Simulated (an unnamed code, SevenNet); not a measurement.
# Antifluorite Mg2Sn: formation enthalpy by level of theory

Static-lattice energies at 0 K, relative to hcp Mg and β-Sn (white tin), with no zero-point or thermal term. No measured value is used here.

```tsv
level (code)	value (eV/atom)
SevenNet-0	-0.190
LDA (unnamed code)	-0.237
PBE (unnamed code)	-0.205
revPBE (unnamed code)	-0.203
PBE-D4 (unnamed code)	-0.237
PBEsol-D3(BJ) (unnamed code)	-0.184
B3LYP (VWN-RPA form) (unnamed code)	-0.398
HSE06 (unnamed code)	-0.276
Hartree–Fock (unnamed code)	-0.726
```

Density-functional levels without +SOC have no spin–orbit coupling, which shifts binding energies of heavy elements. PBE-D4: a distance lies near a switch of the dispersion term, which can move the cell. HSE06, B3LYP and Hartree–Fock: exact exchange on metals, here the elemental references, is sensitive to the k mesh and can open a false gap. HSE06: the run warned that the count of filled bands differs between k points. Each level takes Mg2Sn at its own relaxed cell; for HSE06, the energies of Mg and Sn come from single-point runs. Cutoffs and k meshes differ between the levels. The unnamed code's density-functional and Hartree–Fock values are scalar-relativistic unless marked +SOC, with PAW data made under PBE.

Machine-learned potentials (SevenNet-0) are trained on DFT data: a solid inside that data is no test of them.

The unnamed code is a program for electronic structure.
